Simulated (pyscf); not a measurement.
`[F][CH]([F])[O][Si]([F])([F])[F]` + `[H]` [doublet] → `[OH][Si]([F])([F])[F]` + `[F][CH][F]` [doublet] (substitution at O; doublet surface; C–O broken, H–O formed). Structures and frequencies: ωB97X-D3(BJ)/def2-SVP in PySCF. Energies in eV from the separated reactants.

```csv
level,barrier,reaction energy
r²SCAN/def2-TZVP,1.24,-0.66
B3LYP-D3(BJ)/def2-TZVP,___,___
PBE0-D3(BJ)/def2-TZVP,1.51,-0.55
M06-2X/def2-TZVP,___,-0.49
ωB97M-D3(BJ)/def2-TZVP,1.67,-0.56
HF/def2-TZVP,2.76,-0.60
```

Question: Complete the blanks.

Answer: 
- B3LYP-D3(BJ)/def2-TZVP, barrier: 1.36
- B3LYP-D3(BJ)/def2-TZVP, reaction energy: -0.72
- M06-2X/def2-TZVP, barrier: 1.73

The functionals in the table span 0.49 eV in this barrier, from r²SCAN to M06-2X. One saddle was located; it need not be the lowest between these sides. The angle at the attacked O is 156°.
